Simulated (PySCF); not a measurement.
An unknown is described by computed data only.

Formula: C5H9N.

- Valence photoelectron: vertical ionisation energy: 11.30 eV [ΔSCF PBE0/def2-SVPD]
- Polarisability: 64.2 au [PBE0/def2-SVPD]
- NMR, other nuclei: isotropic shieldings of nuclei other than C and H, by class: -43 (1 N) ppm [GIAO PBE0/pcSseg-1]
- XPS: C1s 290.9 (×2), C1s 291.3, C1s 292.1, C1s 292.2, N1s 404.9 eV [ΔSCF SCAN, pcX-2 on the ionised atom, pcseg-1 elsewhere, spin-free X2C]
- Triplet: lowest triplet excitation (Tamm–Dancoff): 6.24 eV [TDA PBE0/def2-SVPD]
- UV, first state: lowest singlet excitation: 7.63 eV (162 nm, f = 0.000) [TDDFT PBE0/def2-SVPD]
- Couplings: largest of the computed one-bond spin–spin couplings (means over like bonds): 13C–1H +139.1 (×2), 13C–1H +133.8, 13C–1H +133.1 (×6), 13C–13C +64.4, 13C–13C +36.9 (×2), 13C–13C +34.1, 15N–13C -18.7 Hz [B3LYP/pcJ-1, spin–dipole term left out for some pairs]
- 13C NMR: chemical shifts (computed TMS as zero) by class: 122.7 (1 C), 28.0 (1 C), 26.6 (1 C), 22.1 (2 C) ppm [GIAO PBE0/pcSseg-1]
- Rotational structure: rotational constants A, B, C: 5.340, 2.439, 2.248 GHz [PBE0-D3(BJ)/def2-SVP]

Gas-phase values; electronic properties from PySCF, density fitting. Levels stand in brackets. One conformer (not necessarily the lowest) at the PBE0-D3(BJ)/def2-SVP geometry, without solvent, vibrations or thermal averaging. Each NMR value is the plain mean over a class of atoms that symmetry, rotation or inversion makes alike.

Problem. What is the compound? Reason from the data.

Solution. Numbering: `[CH3:1][CH:2]([CH3:3])[CH2:4][C:5]#[N:6]`. Its formula, C5H9N, gives 2 degrees of unsaturation: 0 rings and 2 π bonds in the structure found. 5 carbons fall into 4 classes; from least to most shielded: nitrile carbon [C5] (122.7 ppm), sp3 CH carbon [C2] (28.0 ppm), sp3 carbon next to a nitrile [C4] (26.6 ppm), methyl carbon [C1/C3] (22.1 ppm, 2 C). The other shieldings belong to: -43 ppm, nitrile nitrogen [N6]. The couplings run between: +139.1 Hz, sp3 carbon next to a nitrile [C4] and its hydrogen (with 1 like pair); +133.8 Hz, sp3 CH carbon [C2] and its hydrogen; +133.1 Hz, methyl carbon [C1] and its hydrogen (with 5 like pairs); +64.4 Hz, sp3 carbon next to a nitrile [C4] and nitrile carbon [C5]; +36.9 Hz, methyl carbon [C1] and sp3 CH carbon [C2] (with 1 like pair); +34.1 Hz, sp3 CH carbon [C2] and sp3 carbon next to a nitrile [C4]; -18.7 Hz, nitrile nitrogen [N6] and nitrile carbon [C5]. The core levels belong to: C1s 290.9 eV, methyl carbon [C1/C3]; C1s 291.3 eV, sp3 CH carbon [C2]; C1s 292.1 eV, sp3 carbon next to a nitrile [C4]; C1s 292.2 eV, nitrile carbon [C5]; N1s 404.9 eV, nitrile nitrogen [N6]. The hole state at 292.2 eV has ⟨S²⟩ = 0.82 against 0.75, so that value is less sure. The first electron is taken from the HOMO, whose largest Löwdin shares are 0.38 on the nitrile nitrogen, 0.26 on the nitrile carbon, 0.11 on the sp3 carbon next to a nitrile and 0.10 on the sp3 CH carbon. The optimised geometry has point group Cs and is an asymmetric top. Structure: `CC(C)CC#N` (isovaleronitrile). Computed isomers that give other values at the same levels: `C=CCCN=C` (rotational constant A: 7.483 GHz; this holds for the one conformer computed); `C#CCNCC` (rotational constant A: 15.258 GHz; this holds for the one conformer computed); `C=C(C)[C@@H]1CN1` (rotational constant A: 6.493 GHz; this holds for the one conformer computed). The assignments are read from this structure; whether some other isomer fits the data as well wasn't checked.

Conformer computed: `[CH3:1][CH:2]([CH3:3])[CH2:4][C:5]#[N:6]`: C1–C2–C4–C5 -63°.

Timing: 8 timed runs behind this (inputs of 15 atoms) took 13 s to 1.8 min of wall time each (median 32 s), on one thread of AMD EPYC 9R45 (where recorded). Of these: PBE0/pcSseg-1 NMR shielding, 13 s; B3LYP/pcJ-1 indirect spin-spin coupling, 29 s; PBE0-D3(BJ)/def2-SVP geometry optimisation (4 runs), 27 to 98 s each; TDDFT PBE0/def2-SVPD, 1.8 min. Each time covers all that its run computed. Some hosts were shared with other jobs.
